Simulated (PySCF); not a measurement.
**BPH5F (SMILES [BH3-][PH2+]F) at 4 levels**

Aim: a comparison of 4 runs (HF/STO-3G, HF/3-21G, HF/def2-SVP, BLYP/cc-pVTZ) of BPH5F. 

Program for the calculation: PySCF 2.14.0.

### 1 Starting point

BPH5F has 8 atoms, charge 0, and is taken as a singlet. SMILES: `[BH3-][PH2+]F`. The shape is that of a GFN2-xTB optimisation.

Bond lengths: B1–P2 1.898 Å, P2–F3 1.617 Å, B1–H4 1.190 Å, B1–H5 1.190 Å, B1–H6 1.187 Å, P2–H7 1.396 Å, P2–H8 1.395 Å. Some angles: B1–P2–F3 111.9°, B1–P2–H7 125.3°, B1–P2–H8 125.4°, F3–P2–H7 95.1°, F3–P2–H8 95.1°, P2–B1–H4 104.6°, P2–B1–H5 104.5°, P2–B1–H6 105.6°, H7–P2–H8 96.7°, H4–B1–H5 114.0°.

### 2 Energy and gradient at HF/STO-3G (run 1)

input.py

```python
from pyscf import gto

mol = gto.M(
    atom='''
B   -0.525110   0.874630  -0.448000
P    0.288000  -0.609520   0.411990
F    1.529250  -1.194390  -0.442790
H   -0.897030   0.447050  -1.494090
H    0.345720   1.680310  -0.536530
H   -1.410660   1.211300   0.267460
H    0.983450  -0.558610   1.620810
H   -0.313620  -1.850770   0.621140
''',
    basis='sto-3g',
    charge=0,
    max_memory=1860,
    verbose=3,
)

calc0 = mol.RHF()
calc0.conv_tol = 1e-10
calc0.kernel()
if not calc0.converged:
    calc0 = calc0.newton().run(calc0.mo_coeff, calc0.mo_occ)

energy = calc0.e_tot
print('Final energy', energy)
grad = calc0.nuc_grad_method().kernel()
dip = calc0.dip_moment()
pop, q = calc0.mulliken_pop()
```

On the command line:

```bash
$ OMP_NUM_THREADS=1 python input.py
```

The program printed:

```text
converged SCF energy = -462.190911071638
Final energy -462.1909110716382
--------------- RHF gradients ---------------
         x                y                z
0 B     0.0270489569    -0.0397825606     0.0162498032
1 P    -0.0311680344     0.0503678785    -0.0249798132
2 F    -0.0130447803     0.0002859349     0.0165612591
3 H    -0.0075230893    -0.0052860279    -0.0184649202
4 H     0.0134352504     0.0153868058    -0.0022959262
5 H    -0.0137120190     0.0046146644     0.0118149364
6 H     0.0133207707    -0.0119963658     0.0012730075
7 H     0.0116429451    -0.0135903294    -0.0001583466
----------------------------------------------
Dipole moment(X, Y, Z, Debye):  1.21767, -3.49140,  2.92320
 ** Mulliken pop  **
pop of  0 B 1s            1.98838
pop of  0 B 2s            0.91092
pop of  0 B 2px           0.80708
pop of  0 B 2py           0.63121
pop of  0 B 2pz           0.78394
pop of  1 P 1s            1.99974
pop of  1 P 2s            1.99104
pop of  1 P 3s            1.49739
pop of  1 P 2px           1.97508
pop of  1 P 2py           1.97621
pop of  1 P 2pz           1.97397
pop of  1 P 3px           0.87207
pop of  1 P 3py           1.06869
pop of  1 P 3pz           0.87336
pop of  2 F 1s            1.99935
pop of  2 F 2s            1.96725
pop of  2 F 2px           1.58182
pop of  2 F 2py           1.87957
pop of  2 F 2pz           1.80961
pop of  3 H 1s            1.10210
pop of  4 H 1s            1.10216
pop of  5 H 1s            1.10626
pop of  6 H 1s            1.05138
pop of  7 H 1s            1.05143
 ** Mulliken atomic charges  **
charge of    0B =     -0.12153
charge of    1P =      0.77246
charge of    2F =     -0.23760
charge of    3H =     -0.10210
charge of    4H =     -0.10216
charge of    5H =     -0.10626
charge of    6H =     -0.05138
charge of    7H =     -0.05143
```

Run time: 1.1 s. Hardware: 1 thread of Arm Neoverse V1, shared host; peak memory 0.12 GiB.

### 3 Energy and forces at HF/3-21G (run 2)

calc.py

```python
from pyscf import gto, scf

system = gto.M(
    atom='''
B     -0.992314     1.652811    -0.846597
P      0.544241    -1.151826     0.778548
F      2.889864    -2.257070    -0.836752
H     -1.695141     0.844802    -2.823421
H      0.653316     3.175326    -1.013895
H     -2.665761     2.289025     0.505426
H      1.858451    -1.055620     3.062887
H     -0.592656    -3.497448     1.173784
''',
    unit='bohr',
    verbose=4,
    basis='3-21g',
    max_memory=1860,
)

mf = scf.RHF(system)
mf.conv_tol = 1e-10
mf.kernel()
if not mf.converged:
    mf = mf.newton().run(mf.mo_coeff, mf.mo_occ)

e_final = mf.e_tot
print('Final energy', e_final)
grad = mf.nuc_grad_method().kernel()
mf.analyze()
```

On the command line:

```bash
$ OMP_NUM_THREADS=1 python calc.py
```

The program printed:

```text
PySCF version 2.14.0

[... 62 lines left out ...]
converged SCF energy = -465.281612598891
[... 17 lines left out ...]
Two-electron Coulomb Energy =          327.974063836286234
[... 7 lines left out ...]
MO #5   energy= -5.47244726168839  occ= 2
[... 5 lines left out ...]
MO #11  energy= -0.700354684330163 occ= 2
[... 5 lines left out ...]
MO #17  energy= -0.452441793601746 occ= 2
[... 5 lines left out ...]
MO #23  energy= 0.349348277160409  occ= 0
[... 5 lines left out ...]
MO #29  energy= 0.671129967194606  occ= 0
[... 5 lines left out ...]
MO #35  energy= 1.44577604505011   occ= 0
[... 5 lines left out ...]
MO #41  energy= 3.78851207766526   occ= 0
[... 52 lines left out ...]
Dipole moment(X, Y, Z, Debye): -0.00802, -2.47603,  3.20167
```

It took 1.2 s on 1 thread of Arm Neoverse V1, shared host; peak memory 0.12 GiB.

### 4 Energy and forces at HF/def2-SVP (run 3)

job.py

```python
from pyscf import gto, scf

mol = gto.Mole()
mol.atom = [
    ('B', (-0.525110, 0.874630, -0.448000)),
    ('P', (0.288000, -0.609520, 0.411990)),
    ('F', (1.529250, -1.194390, -0.442790)),
    ('H', (-0.897030, 0.447050, -1.494090)),
    ('H', (0.345720, 1.680310, -0.536530)),
    ('H', (-1.410660, 1.211300, 0.267460)),
    ('H', (0.983450, -0.558610, 1.620810)),
    ('H', (-0.313620, -1.850770, 0.621140)),
]
mol.charge = 0
mol.spin = 0
mol.basis = 'def2-svp'
mol.verbose = 4
mol.max_memory = 1860
mol.build()

calc0 = scf.RHF(mol)
calc0.conv_tol = 1e-10
calc0.kernel()
if not calc0.converged:
    calc0 = calc0.newton().run(calc0.mo_coeff, calc0.mo_occ)

energy = calc0.e_tot
print(f'total energy: {energy:.8f} hartree')
grad = calc0.nuc_grad_method().kernel()
dip = calc0.dip_moment()
pop, q = calc0.mulliken_pop()
```

On the command line:

```bash
$ OMP_NUM_THREADS=1 python job.py
```

The program printed:

```text
PySCF version 2.14.0

[... 64 lines left out ...]
converged SCF energy = -467.539632165337
total energy: -467.53963217 hartree
[... 11 lines left out ...]
Dipole moment(X, Y, Z, Debye):  0.11785, -2.51372,  3.08782
[... 80 lines left out ...]
charge of    7H =     -0.01296
```

It took 3 s on 1 thread of Arm Neoverse V1, shared host; peak memory 0.14 GiB.

### 5 Energy and forces at BLYP/cc-pVTZ (run 4)

run.py

```python
from pyscf import gto, dft

molecule = gto.Mole()
molecule.atom = '''
B       -0.525110       0.874630      -0.448000
P        0.288000      -0.609520       0.411990
F        1.529250      -1.194390      -0.442790
H       -0.897030       0.447050      -1.494090
H        0.345720       1.680310      -0.536530
H       -1.410660       1.211300       0.267460
H        0.983450      -0.558610       1.620810
H       -0.313620      -1.850770       0.621140
'''
molecule.verbose = 4
molecule.max_memory = 1860
molecule.spin = 0
molecule.basis = 'cc-pvtz'
molecule.build()

mf = dft.RKS(molecule, xc='blyp')
mf.grids.level = 5
mf.conv_tol = 1e-10
mf.kernel()
if not mf.converged:
    mf = mf.newton().run(mf.mo_coeff, mf.mo_occ)

energy = mf.e_tot
print('E(%s) = %.9f' % ('BLYP', energy))
grad = mf.nuc_grad_method().kernel()
dip = mf.dip_moment()
pop, q = mf.mulliken_pop()
```

On the command line:

```bash
$ OMP_NUM_THREADS=1 python run.py
```

The program printed:

```text
PySCF version 2.14.0

[... 80 lines left out ...]
converged SCF energy = -469.073175626539
[... 13 lines left out ...]
Dipole moment(X, Y, Z, Debye):  0.32048, -2.14881,  2.35563
[... 173 lines left out ...]
charge of    7H =      0.03214
```

It took 98 s on 1 thread of Arm Neoverse V1, shared host; peak memory 2.1 GiB.

### 6 The series

```
run         level  integration grid  energy (Eh)  dipole moment (D)  HOMO energy (eV)  LUMO energy (eV)  wall time
  1     HF/STO-3G                 –  -462.190911               4.71            -10.43              9.10      1.1 s
  2      HF/3-21G                 –  -465.281613               4.05            -12.31              2.83      1.2 s
  3   HF/def2-SVP                 –  -467.539632               3.98            -12.36              2.83        3 s
  4  BLYP/cc-pVTZ                 5  -469.073176               3.20             -7.61             -2.05       98 s
```

### 7 Outcome

```
                       quantity          value
            run 4: total energy  -469.07318 Eh
           run 4: dipole moment         3.20 D
             run 4: HOMO energy       -7.61 eV
             run 4: LUMO energy       -2.05 eV
           run 4: HOMO–LUMO gap        5.56 eV
run 4: largest force on an atom     1.064 eV/Å
```

In words: The dipole moment (its size) runs from 3.20 D (BLYP/cc-pVTZ) to 4.71 D (HF/STO-3G). The two ends differ in method and basis. The HOMO–LUMO gap runs from 5.56 eV (BLYP/cc-pVTZ) to 19.53 eV (HF/STO-3G). In run 1 the basis is minimal, so the values are rough. All runs together took 1.7 min, the longest 98 s.
